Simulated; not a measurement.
Input for the program: R-B3LYP/def2-TZVPPD on C2H4 (SMILES C=C) with ghost functions, monomers drawn apart or pushed together. Files ending in .json are basis or fitting sets from the Basis Set Exchange.

Input:
```yaml
crystal:
  periodic: [false, false, false]
  atoms:
    - {symbol: C, position_ang: [0.64729091, -0.33917359, 0.27888668]}
    - {symbol: C, position_ang: [-0.54019352, 0.23663720, 0.16782548]}
    - {symbol: H, position_ang: [1.49451424, 0.18189544, 0.70759779]}
    - {symbol: H, position_ang: [0.82014564, -1.35622128, -0.05164623]}
    - {symbol: H, position_ang: [-1.38918549, -0.28459501, -0.25755980]}
    - {symbol: H, position_ang: [-0.71309671, 1.25336243, 0.49940167]}
basis:
  gaussian:
    orbitals: def2-TZVPPD.json
    ghost_atoms:
      - {symbol: C, position_ang: [-1.18749919, -0.51502558, 3.66643452]}
      - {symbol: C, position_ang: [0.33697517, -0.46251587, 3.69043213]}
      - {symbol: C, position_ang: [0.87795085, 0.96093173, 3.59131948]}
      - {symbol: H, position_ang: [-1.55498627, -1.53945328, 3.75262275]}
      - {symbol: H, position_ang: [-1.61391285, 0.06356662, 4.48999068]}
      - {symbol: H, position_ang: [-1.57390966, -0.10026278, 2.73269243]}
      - {symbol: H, position_ang: [0.73031129, -1.05837318, 2.86239359]}
      - {symbol: H, position_ang: [0.70597089, -0.92947751, 4.60865162]}
      - {symbol: H, position_ang: [1.96971436, 0.97824269, 3.59901660]}
      - {symbol: H, position_ang: [0.54208754, 1.44146214, 2.66955057]}
      - {symbol: H, position_ang: [0.52915064, 1.57280037, 4.42707789]}
hamiltonian:
  xc: {name: B3LYP}
scf: {lower_state_search: off}
```

Task: What total energy does the run end on?

Result: -78.6256 hartree.

Task: How many basis functions does it have, and what does it roughly cost on one machine?

Result: 389 functions; around 14 core-seconds (rough).
